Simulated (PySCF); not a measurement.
Isomers of C2H2ClF, one conformer each; single-point electronic energies without zero-point terms and without any empirical dispersion term.

Computed with PySCF at wB97X-D/pcSseg-2, non-relativistic, each on one gas-phase PBE0-D3(BJ)/def2-TZVP geometry that isn't relaxed in the solvent. The solvent is an IEF-PCM continuum (van der Waals radii × 1.2). Specific hydrogen bonds and non-electrostatic terms are outside this model.

```
                                      isomer  relative energy, gas (kJ/mol)  dipole (D)
      `C=C(F)Cl` (1-chloro-1-fluoroethylene)                            0.0        1.33
  `F/C=C\Cl` (cis-1-chloro-2-fluoroethylene)                            8.6        2.21
`F/C=C/Cl` (trans-1-chloro-2-fluoroethylene)                           11.8        0.18
```

How do the relative energies look in chloroform (ε = 4.711)?

```json
{"isomer": "`C=C(F)Cl` (1-chloro-1-fluoroethylene)", "relative energy, solvent (kJ/mol)": "0.0", "E(solvent) − E(gas) (kJ/mol)": "-5.0", "dipole in solvent (D)": "1.62"}
{"isomer": "`F/C=C\\Cl` (cis-1-chloro-2-fluoroethylene)", "relative energy, solvent (kJ/mol)": "4.4", "E(solvent) − E(gas) (kJ/mol)": "-9.2", "dipole in solvent (D)": "2.66"}
{"isomer": "`F/C=C/Cl` (trans-1-chloro-2-fluoroethylene)", "relative energy, solvent (kJ/mol)": "9.3", "E(solvent) − E(gas) (kJ/mol)": "-7.6", "dipole in solvent (D)": "0.24"}
```

The order is unchanged. `F/C=C\Cl` (cis-1-chloro-2-fluoroethylene) gains most from the continuum, and it has the largest gas-phase dipole. The gains span 4.2 kJ/mol, the gas-phase energies 11.8 kJ/mol.

Time and hardware: 6 timed runs behind this (wB97X-D/pcSseg-2 NMR shielding; inputs of 6 atoms) needed 11 to 21 s of wall time each (median 18 s), on one thread of Arm Neoverse N1 or Arm Neoverse V1. The hosts were shared with other jobs.
